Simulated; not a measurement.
A nudged elastic band was laid between two geometries of H$_{4}$S$_{2}$Si (7 atoms, charge 0, multiplicity 1).

Theory: RKS PBE0-D4/def2-SVP.

- movable images: 5
- climbing image: yes
- spring: 5.0 eV/Å²
- optimiser: quadratic models (default)
- start path: through a guess of the saddle point
- force threshold: 0.05 eV/Å
- iteration limit: 60
- end points: relaxed

Image 0:

```xyz
7
Properties=species:S:1:pos:R:3
Si -0.834 0.531 -0.210
S 0.425 -0.072 1.436
S 1.399 -1.648 0.455
H -1.694 -0.604 -0.651
H -0.002 1.006 -1.353
H -1.673 1.651 0.313
H 2.440 -0.932 -0.035
```

Image 6:

```xyz
7
Properties=species:S:1:pos:R:3
Si -0.791 0.587 -0.232
S 0.654 0.219 1.329
S 2.044 -0.835 0.168
H -1.332 -0.703 -0.751
H -0.174 1.360 -1.347
H -1.881 1.380 0.412
H 1.541 -2.076 0.377
```

Which bonds break or form, and what moves?

No bond is made or broken. The dihedral Si1–S2–S3–H7 goes from 90 to -90°. The two ends are copies of one structure, up to a mirror image or an exchange of like atoms.

What energy profile does the band end with?

The forces met the threshold. The highest image is number 3 of 0 to 6, 19.3 kJ/mol above the ends, which have the same energy within 2 meV. A vibrational analysis at the climbing image gives one clearly imaginary mode, 238i cm⁻¹: a first-order saddle point.

| image | path coordinate (Å) | energy (kJ/mol) | dihedral Si1–S2–S3–H7 (°) |
| --- | --- | --- | --- |
| 0 | 0.00 | 0.0 | 90 |
| 1 | 0.52 | 3.8 | 115 |
| 2 | 1.04 | 13.4 | 146 |
| 3 | 1.56 | 19.3 | 180 |
| 4 | 2.09 | 13.5 | -146 |
| 5 | 2.62 | 3.8 | -114 |
| 6 | 3.15 | 0.0 | -90 |

What is the geometry of the highest image?


```xyz
7
Properties=species:S:1:pos:R:3:forces:R:3
Si -0.931 0.588 -0.257 -0.01 0.00 0.00
S 0.629 0.080 1.132 -0.01 0.00 0.00
S 1.638 -1.317 -0.109 0.02 -0.01 0.02
H -1.753 -0.609 -0.601 0.00 0.00 0.00
H -0.365 1.172 -1.508 0.00 0.00 0.00
H -1.744 1.596 0.480 0.00 0.00 0.01
H 2.587 -1.577 0.818 -0.02 0.01 -0.02
```

What are the harmonic wavenumbers there?

238i, 133, 144, 470, 520, 619, 622, 878, 909, 911, 960, 2238, 2245, 2263, 2714 cm⁻¹.

The band took 6 iterations and roughly 80 core-seconds.

Time of the run: 80 s on 1 thread of Arm Neoverse V1, on a shared host, peak memory 0.14 GiB.
